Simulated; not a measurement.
Start from `C=C(F)OC` and change one atom or group to get `C=C(N)OC`.

PBE0-D4/def2-TZVP geometries, multiplicity 1. Each molecule was computed in one conformer, which needn't be the lowest.

```tsv
property	`C=C(F)OC`
HOMO–LUMO gap (PBE0/def2-TZVPP) / eV	7.74
ideal-gas entropy at 298 K and 1 bar (rigid rotor, harmonic PBE0-D4/def2-TZVP) / J/(mol·K)	313
HOMO–LUMO gap (PBE/def2-TZVPP) / eV	5.46
size of the dipole moment (B3LYP/def2-TZVPP) / D	1.44
LUMO energy (PBE/def2-TZVPP) / eV	-0.24
HOMO energy (ωB97M-V/def2-TZVPP) / eV	-9.21
```

Q: What does the change do to each property? (Best estimate.)

A: The calculation gave: 
```tsv
property	`C=C(N)OC`	shift
HOMO–LUMO gap (PBE0/def2-TZVPP) / eV	7.04	-0.70
ideal-gas entropy at 298 K and 1 bar (rigid rotor, harmonic PBE0-D4/def2-TZVP) / J/(mol·K)	314	1
HOMO–LUMO gap (PBE/def2-TZVPP) / eV	4.99	-0.47
size of the dipole moment (B3LYP/def2-TZVPP) / D	1.07	-0.37
LUMO energy (PBE/def2-TZVPP) / eV	0.33	0.57
HOMO energy (ωB97M-V/def2-TZVPP) / eV	-8.08	1.13
```

With PBE0 the HOMO rises by 1.11 eV and the LUMO rises by 0.41 eV, so the gap narrows by about 0.70 eV. PBE moves the HOMO by 1.04 eV and ωB97M-V by 1.13 eV. The zero-point energy changes by 66.1 kJ/mol with +6 modes. Dipoles are sizes alone; their direction can turn.

Positive LUMOs are unbound, so they and the gaps depend on the basis.

B3LYP here is the variant with VWN-RPA as its local correlation; programs differ in this.

Wall-clock times of runs on species here (10 to 12 atoms): PBE0-D4/def2-TZVPP single point (2 runs), 1.9 to 4 s each; B97M-V/def2-TZVPP single point (2 runs), 4.7 to 13 s each; PBE0-D4/def2-TZVP relaxation (2 runs), 45 to 55 s each; PBE0-D4/def2-TZVP vibrational analysis (2 runs), 99 s to 3.6 min each. They ran on 4 threads of Arm Neoverse N1 or Intel Xeon Platinum 8259CL. The hosts were shared, and the program was a development build.
